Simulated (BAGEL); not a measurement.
# B3LYP/6-31G(d) (density fitting with qzvpp-jkfit, spherical functions) run of C3H6S (allyl mercaptan)

Aim: the energy change on altering one bond length of C3H6S (allyl mercaptan) at B3LYP/6-31G* (density fitting with qzvpp-jkfit, spherical functions), from 2 runs. 

The calculation is run with BAGEL 1.2.2.

**1. The system as given**

The species is C3H6S (10 atoms), meant as a singlet with charge 0. SMILES: `C=CCS`. The coordinates come from a PBE0-D4/def2-TZVP relaxation. This is one conformer, not always the lowest.

Bond lengths: C1–C2 1.325 Å, C2–C3 1.487 Å, C3–S4 1.822 Å, C1–H5 1.086 Å, C1–H6 1.083 Å, C2–H7 1.088 Å, C3–H8 1.092 Å, C3–H9 1.092 Å, S4–H10 1.343 Å. Some angles: C1–C2–C3 124.4°, C2–C3–S4 113.4°, C1–C2–H7 119.6°, C3–C2–H7 116.0°, C2–C1–H5 121.4°, C2–C1–H6 121.6°, C2–C3–H8 110.8°, C2–C3–H9 111.6°, S4–C3–H8 104.9°, S4–C3–H9 108.3°.

**2. A single-point energy at B3LYP/6-31G(d) (density fitting with qzvpp-jkfit, spherical functions)**

File dft.json:

```json
{ "bagel" : [

{
  "title" : "molecule",
  "basis" : "6-31gs.json",
  "df_basis" : "qzvpp-jkfit",
  "angstrom" : true,
  "geometry" : [
    { "atom" : "C", "xyz" : [      -1.333300,       0.855100,      -0.524000 ] },
    { "atom" : "C", "xyz" : [      -0.218400,       0.566700,       0.131400 ] },
    { "atom" : "C", "xyz" : [       0.738500,      -0.499800,      -0.267300 ] },
    { "atom" : "S", "xyz" : [       0.871100,      -1.845200,       0.954400 ] },
    { "atom" : "H", "xyz" : [      -1.622000,       0.309600,      -1.417100 ] },
    { "atom" : "H", "xyz" : [      -1.999200,       1.642200,      -0.191100 ] },
    { "atom" : "H", "xyz" : [       0.039000,       1.128000,       1.027200 ] },
    { "atom" : "H", "xyz" : [       0.412000,      -0.988500,      -1.187500 ] },
    { "atom" : "H", "xyz" : [       1.738500,      -0.097800,      -0.444300 ] },
    { "atom" : "H", "xyz" : [       1.456800,      -1.121300,       1.921500 ] }
  ]
},

{
  "title" : "ks",
  "xc_func" : "b3lyp"
},

{
  "title" : "print",
  "file" : "orbitals.molden",
  "orbitals" : true
}

]}
```

The basis set 6-31G* is read from a file made from the Basis Set Exchange's data (not shown).

On the command line:

```sh
$ BAGEL_NUM_THREADS=1 BAGEL dft.json > dft.out
```

The program printed:

```text
* using 1 threads per process

  ===============================================================
  ===============================================================

  *** Geometry ***

  { "atom" : "C", "xyz" : [     -2.519572,      1.615905,     -0.990216 ] },
  { "atom" : "C", "xyz" : [     -0.412716,      1.070908,      0.248310 ] },
  { "atom" : "C", "xyz" : [      1.395563,     -0.944485,     -0.505124 ] },
  { "atom" : "S", "xyz" : [      1.646140,     -3.486923,      1.803555 ] },
  { "atom" : "H", "xyz" : [     -3.065136,      0.585059,     -2.677931 ] },
  { "atom" : "H", "xyz" : [     -3.777940,      3.103308,     -0.361127 ] },
  { "atom" : "H", "xyz" : [      0.073699,      2.131611,      1.941127 ] },
  { "atom" : "H", "xyz" : [      0.778567,     -1.867994,     -2.244050 ] },
  { "atom" : "H", "xyz" : [      3.285289,     -0.184815,     -0.839605 ] },
  { "atom" : "H", "xyz" : [      2.752953,     -2.118950,      3.631109 ] },

  Number of auxiliary basis functions:      461

  Since a DF basis is specified, we compute 2- and 3-index integrals:
    o Being stored without compression. Storage requirement is 0.019 GB

  Number of basis functions:       72
  Number of electrons      :       40

    * METHOD: MOLECULE                             0.30

  *** Kohn-Sham DFT ***

    * Removing 18502 points whose weight is below 1.00e-10
    * Grid points: 130558

  === Nuclear Repulsion ===
   148.2686147694

       - DIIS with orbital gradients will be used.

  === KS iteration (b3lyp / 6-31gs.json) ===
      0       -474.33863212          0.14264422           0.50
      1       -332.34729799          0.26285050           0.51
      2       -405.92915967          0.14806530           0.47
      3       -473.43616961          0.18767511           0.47
      4       -501.39542696          0.10664640           0.50
      5       -502.66233864          0.11834607           0.56
      6       -502.40491949          0.11573522           0.48
      7       -500.33652706          0.13899507           0.47
      8       -445.63527225          0.15870438           0.52
      9       -514.57825454          0.05706783           0.48
     10       -515.73723414          0.03081437           0.47
     11       -516.04723766          0.00991172           0.46
     12       -516.07415561          0.00451747           0.47
     13       -516.08206522          0.00161416           0.46
     14       -516.08319819          0.00014671           0.47
     15       -516.08320515          0.00005108           0.46
     16       -516.08320608          0.00000965           0.48
     17       -516.08320612          0.00000296           0.47
     18       -516.08320613          0.00000181           0.47
     19       -516.08320613          0.00000039           0.47
     20       -516.08320613          0.00000013           0.47
     21       -516.08320613          0.00000003           0.49
     22       -516.08320613          0.00000001           0.51
    * SCF iteration converged.

    * Permanent dipole moment:
           (   -0.133112,    -0.625792,     0.137845) a.u.

    * METHOD: KS                                  12.12

    * METHOD: PRINT                                0.01

  ===============================================================
```

Wall time 13 s (1 thread of Intel Xeon Platinum 8259CL at 2.50GHz (Skylake/Cascade Lake), shared host); peak memory 0.44 GiB.

**3. The distorted shape at the same level**

File input.json:

```json
{ "bagel" : [

{
  "title" : "molecule",
  "basis" : "6-31gs.json",
  "df_basis" : "qzvpp-jkfit",
  "angstrom" : "true",
  "geometry" : [
    { "atom" : "C", "xyz" : [   -1.500540,    0.898361,   -0.622313 ] },
    { "atom" : "C", "xyz" : [   -0.218400,    0.566700,    0.131400 ] },
    { "atom" : "C", "xyz" : [    0.738500,   -0.499800,   -0.267300 ] },
    { "atom" : "S", "xyz" : [    0.871100,   -1.845200,    0.954400 ] },
    { "atom" : "H", "xyz" : [   -1.789240,    0.352861,   -1.515413 ] },
    { "atom" : "H", "xyz" : [   -2.166440,    1.685461,   -0.289413 ] },
    { "atom" : "H", "xyz" : [    0.039000,    1.128000,    1.027200 ] },
    { "atom" : "H", "xyz" : [    0.412000,   -0.988500,   -1.187500 ] },
    { "atom" : "H", "xyz" : [    1.738500,   -0.097800,   -0.444300 ] },
    { "atom" : "H", "xyz" : [    1.456800,   -1.121300,    1.921500 ] }
  ]
},
{
  "title" : "ks",
  "xc_func" : "b3lyp"
},
{
  "title" : "print",
  "file" : "orbitals.molden",
  "orbitals" : "true"
}

]}
```

The basis set 6-31G* is read from a file made from the Basis Set Exchange's data (not shown).

On the command line:

```sh
$ BAGEL_NUM_THREADS=1 BAGEL input.json > input.out
```

The program printed:

```text
* using 1 threads per process

  ===============================================================
  ===============================================================

  *** Geometry ***

  { "atom" : "C", "xyz" : [     -2.835610,      1.697656,     -1.176001 ] },
  { "atom" : "C", "xyz" : [     -0.412716,      1.070908,      0.248310 ] },
  { "atom" : "C", "xyz" : [      1.395563,     -0.944485,     -0.505124 ] },
  { "atom" : "S", "xyz" : [      1.646140,     -3.486923,      1.803555 ] },
  { "atom" : "H", "xyz" : [     -3.381174,      0.666811,     -2.863716 ] },
  { "atom" : "H", "xyz" : [     -4.093978,      3.185060,     -0.546911 ] },
  { "atom" : "H", "xyz" : [      0.073699,      2.131611,      1.941127 ] },
  { "atom" : "H", "xyz" : [      0.778567,     -1.867994,     -2.244050 ] },
  { "atom" : "H", "xyz" : [      3.285289,     -0.184815,     -0.839605 ] },
  { "atom" : "H", "xyz" : [      2.752953,     -2.118950,      3.631109 ] },

  Number of auxiliary basis functions:      461

  Since a DF basis is specified, we compute 2- and 3-index integrals:
    o Being stored without compression. Storage requirement is 0.019 GB

  Number of basis functions:       72
  Number of electrons      :       40

    * METHOD: MOLECULE                             0.31

  *** Kohn-Sham DFT ***

    * Removing 18076 points whose weight is below 1.00e-10
    * Grid points: 130984

  === Nuclear Repulsion ===
   144.4925401289

       - DIIS with orbital gradients will be used.

  === KS iteration (b3lyp / 6-31gs.json) ===
      0       -462.76156577          0.14344228           0.48
      1       -323.41864838          0.27317854           0.54
      2       -406.77990059          0.14797968           0.46
      3       -475.91635557          0.16743959           0.59
      4       -500.88949203          0.10344054           0.48
      5       -501.40246737          0.13157364           0.47
      6       -501.30676501          0.12755338           0.46
      7       -492.95245519          0.15390545           0.46
      8       -445.61312851          0.14886099           0.46
      9       -512.45888369          0.06560235           0.47
     10       -515.64454251          0.03045053           0.46
     11       -515.69967724          0.02848457           0.53
     12       -516.01855571          0.00922025           0.46
     13       -516.05338739          0.00106874           0.51
     14       -516.05401406          0.00040211           0.50
     15       -516.05408528          0.00017766           0.49
     16       -516.05410164          0.00004229           0.47
     17       -516.05410192          0.00003625           0.46
     18       -516.05410240          0.00000888           0.46
     19       -516.05410243          0.00000213           0.47
     20       -516.05410243          0.00000128           0.46
     21       -516.05410243          0.00000027           0.51
     22       -516.05410243          0.00000013           0.46
     23       -516.05410243          0.00000010           0.46
     24       -516.05410243          0.00000002           0.45
     25       -516.05410243          0.00000000           0.46
    * SCF iteration converged.

    * Permanent dipole moment:
           (   -0.158971,    -0.588078,     0.133004) a.u.

    * METHOD: KS                                  13.46

    * METHOD: PRINT                                0.01

  ===============================================================
```

Run time: 14 s. Hardware: 1 thread of Intel Xeon Platinum 8259CL at 2.50GHz (Skylake/Cascade Lake), shared host; peak memory 0.45 GiB.

**4. Outcome**

Level: B3LYP/6-31G* (density fitting with qzvpp-jkfit, spherical functions).

| quantity | value |
| --- | --- |
| first shape: total energy | -516.08321 Eh |
| first shape: dipole moment | 1.66 D |
| first shape: HOMO energy | -6.41 eV |
| first shape: LUMO energy | 0.10 eV |
| first shape: HOMO–LUMO gap | 6.52 eV |
| distorted shape: total energy | -516.05410 Eh |
| distorted shape: dipole moment | 1.58 D |
| distorted shape: HOMO energy | -6.25 eV |
| distorted shape: LUMO energy | -0.76 eV |
| distorted shape: HOMO–LUMO gap | 5.49 eV |
| energy change with the C1–C2 bond stretched from 1.325 to 1.524 Å | 0.792 eV |

What this shows: With the C1–C2 bond stretched from 1.325 to 1.524 Å the energy rises by 0.79 eV (76.4 kJ/mol). The first shape isn't relaxed at this level, so the change isn't measured from a minimum.
